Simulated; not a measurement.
C4H8F2 (`CC(C)C(F)F`). The species carries charge 0 and has multiplicity 1.

Cartesian coordinates in Å:
```
C -1.0687 -0.9887 -0.1950
C 0.1633 -0.1104 -0.3563
C -0.1915 1.3652 -0.4589
C 1.1325 -0.3700 0.7735
F 2.2827 0.3341 0.5958
F 0.6095 0.0254 1.9669
H -1.6179 -0.7231 0.7110
H -0.8065 -2.0483 -0.1340
H -1.7405 -0.8599 -1.0456
H 0.6976 -0.4141 -1.2645
H -0.8427 1.5350 -1.3185
H 0.6994 1.9830 -0.5791
H -0.7205 1.6995 0.4361
H 1.4031 -1.4278 0.8685
```

**Question.** What are the harmonic wavenumbers in cm⁻¹ at PBE0-D4/def2-TZVP (finite differences of forces, unscaled)? (Estimate.)

**Answer.** The program gave: 92, 210, 225, 247, 266, 346, 464, 543, 669, 837, 933, 958, 981, 1038, 1125, 1165, 1171, 1221, 1328, 1361, 1390, 1398, 1404, 1427, 1481, 1485, 1497, 1510, 3047, 3051, 3061, 3067, 3124, 3133, 3137, 3145.

**Question.** Is this a minimum?

**Answer.** Yes, all 36 modes are real.

**Question.** Give the ideal-gas thermochemistry at 298.15 K and 1 bar (rigid rotor, harmonic oscillator; point group C1, symmetry number 1).

**Answer.** Zero-point energy 308.2 kJ/mol; H(298) − E = 328.9 kJ/mol; entropy 339.0 J/(mol·K), of which translation 165.5, rotation 111.8, vibration 61.7; G(298) − E = 227.8 kJ/mol. Modes under 100 cm⁻¹ are hindered rotations or soft bends, so the harmonic entropy is rough.

**Question.** And at 400, 500, 600, 800 and 1000 K?

**Answer.** 
```
T (K)  H − E (kJ/mol)  S (J/mol/K)  G − E (kJ/mol)
  400           341.5        375.1           191.4
  500           356.5        408.6           152.2
  600           373.9        440.3           109.8
  800           414.5        498.3            15.8
 1000           460.8        549.9           -89.1
```

**Question.** Rotational constants (cm⁻¹)?

**Answer.** 0.157, 0.09342, 0.07935.

Wall times of runs on this molecule (14 atoms): PBE0-D4/def2-TZVP relaxation, 15 s; PBE0-D4/def2-TZVP vibrational analysis, 2.4 min. They ran on 4 threads of Intel Xeon 6975P-C. The hosts were shared, so the times are rough. The program was a development build.
